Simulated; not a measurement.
CH2F2, triplet, at the geometry of the source list (a higher spin typed on purpose: for a closed-shell molecule this is an excited state); the program with SC-NEVPT2/def2-SVP, CASSCF(2,3).

Input for the program:
Input:
```yaml
crystal:
  periodic: [false, false, false]
  atoms:
    - {symbol: F, position_ang: [-1.06190000, -0.75210000, -0.03080000]}
    - {symbol: C, position_ang: [-0.00280000, 0.07300000, 0.00700000]}
    - {symbol: F, position_ang: [1.11210000, -0.67040000, -0.10770000]}
    - {symbol: H, position_ang: [0.01150000, 0.58700000, 0.97830000]}
    - {symbol: H, position_ang: [-0.05900000, 0.76250000, -0.84670000]}
basis:
  gaussian:
    orbitals: def2-SVP
correlation: {method: sc_nevpt2, electrons: all, active_space: {window: {electrons: 2, orbitals: 3}}}
magnetization: {spin_polarized: false, initial_magnetization: 2}
```

Output, abridged:

```
Functional definition: HF
507 factors; integrals over basis functions are off by at most 1.5e-3 eV
mean field evaluation 1: about -6455.5953 eV, gradient 2.6e1 eV
mean field evaluation 2: about -6455.6964 eV, gradient 2.6e1 eV
mean field evaluation 4: about -6457.2969 eV, gradient 4.5e0 eV
mean field evaluation 8: about -6457.3642 eV, gradient 6.4e-1 eV
mean field evaluation 16: about -6457.3691 eV, gradient 1.6e-2 eV
mean field evaluation 32: about -6457.5192 eV, gradient 6.6e-1 eV
a density is far from that of the atoms, so the factors are made again for it
532 factors; integrals over basis functions are off by at most 1.3e-3 eV
mean field evaluation 64: about -6455.6964 eV, gradient 2.6e1 eV
mean field evaluation 96: about -6457.5291 eV, gradient 2.4e-5 eV
mean field -6457.53259500 eV, -237.3099457934 hartree, gradient 3.1e-6 eV, S^2 2.000000; 4 other end points of the search recorded, 0 dependent functions left out
reference -6457.53259500 eV, -237.3099457934 hartree; 14, 12 occupied and 38, 40 virtual orbitals, 532 factors
state -6457.53259500 eV, -237.3099457934 hartree
state -6457.53259500 eV, -237.3099457934 hartree; corrected -6471.73628010 eV, -237.8319215933 hartree
WARN: 1 active orbitals are nearly empty or full. The corrections depend on them more than the energy does, and are more stable in an active space without them
Total energy: -6471.73628010 eV, -237.8319215933 hartree
```
